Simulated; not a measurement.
The input, for the program:

```yaml
crystal:
  periodic: [false, false, false]
  atoms:
    - {symbol: B, position_ang: [0.000000, 0.000000, 0.000000]}
    - {symbol: B, position_ang: [0.000000, 0.000000, 5.557000]}
basis:
  gaussian: {orbitals: def2-SVPD}
total_charge: 1
magnetization: {spin_polarized: false, initial_magnetization: 3}
correlation: {method: bccd_t, electrons: all}
```

```sh
$ dft run in.yaml --threads 1 --pin off --events-out ev --progress --plain --max-ram 2393MiB
```

(1) Roughly how long does this take on 1 thread of Arm Neoverse V1, shared host, and how much host memory?

```
398 factors; integrals over basis functions are off by at most 7.2e-4 eV
mean field evaluation 1: about -1317.4629 eV, gradient 3.6e0 eV
mean field evaluation 2: about -1317.4687 eV, gradient 3.6e0 eV
mean field evaluation 4: about -1317.6969 eV, gradient 4.1e-1 eV
mean field evaluation 8: about -1317.7069 eV, gradient 3.1e-1 eV
mean field evaluation 16: about -1317.7079 eV, gradient 4.7e-2 eV
mean field evaluation 32: about -1317.6967 eV, gradient 4.1e-1 eV
mean field evaluation 64: about -1317.4629 eV, gradient 3.6e0 eV
mean field evaluation 96: about -1321.8230 eV, gradient 1.3e-2 eV
mean field evaluation 128: about -1319.6382 eV, gradient 1.2e1 eV
mean field evaluation 160: about -1322.4105 eV, gradient 4.6e-1 eV
...
mean field evaluation 1440: about -1322.0107 eV, gradient 1.3e-1 eV
mean field evaluation 1472: about -1322.4955 eV, gradient 3.5e-2 eV
determinant -1323.35761498 eV, -48.6324953466 hartree, with singles and doubles -1325.38949666 eV, -48.7071656209 hartree
determinant -1323.26608573 eV, -48.6291317085 hartree, with singles and doubles -1325.29512253 eV, -48.7036974357 hartree
determinant -1322.40188218 eV, -48.5973728140 hartree, with singles and doubles -1324.26704985 eV, -48.6659164615 hartree
determinant -1322.34355621 eV, -48.5952293740 hartree, with singles and doubles -1324.24191988 eV, -48.6649929521 hartree
determinant -1322.31201885 eV, -48.5940703975 hartree, with singles and doubles -1324.17039377 eV, -48.6623644160 hartree
determinant -1322.30976310 eV, -48.5939875001 hartree, with singles and doubles -1324.18291692 eV, -48.6628246335 hartree
determinant -1321.85407968 eV, -48.5772414435 hartree, with singles and doubles -1324.21314243 eV, -48.6639354005 hartree
determinant -1321.82303664 eV, -48.5761006326 hartree, with singles and doubles -1324.19050725 eV, -48.6631035727 hartree
determinant -1321.78098032 eV, -48.5745550914 hartree, with singles and doubles -1324.14391260 eV, -48.6613912510 hartree
determinant -1321.75269545 eV, -48.5735156415 hartree, with singles and doubles -1324.11052173 eV, -48.6601641594 hartree
determinant -1317.70786904 eV, -48.4248710127 hartree, with singles and doubles -1324.04346274 eV, -48.6576997868 hartree
determinant -1323.35761498 eV, -48.6324953466 hartree, with singles and doubles -1325.38189704 eV, -48.7068863400 hartree
determinant -1323.26608573 eV, -48.6291317085 hartree, with singles and doubles -1325.28665892 eV, -48.7033864037 hartree
reference -1323.35761498 eV, -48.6324953466 hartree; 6, 3 occupied and 34, 37 virtual orbitals, 398 factors
second order -1.20233137 eV of doubles, -0.00043607 eV of singles
cycle   1  -2.02483879 eV  change   -5.6e-4 eV  update   9.4e-4
cycle   2  -2.02423076 eV  change    6.1e-4 eV  update   2.5e-4
cycle   3  -2.02403803 eV  change    1.9e-4 eV  update   1.1e-4
cycle   4  -2.02386141 eV  change    1.8e-4 eV  update   6.7e-5
cycle   5  -2.02383591 eV  change    2.5e-5 eV  update   4.8e-5
cycle   6  -2.02383470 eV  change    1.2e-6 eV  update   3.2e-5
cycle   7  -2.02386283 eV  change   -2.8e-5 eV  update   2.1e-5
cycle   8  -2.02387043 eV  change   -7.6e-6 eV  update   5.8e-6
perturbative correction -0.00372178 eV, -0.0001367729 hartree
Total energy: -1325.38520719 eV, -48.7070079860 hartree
```

Results:

(1) 6 s wall and 0.18 GiB.
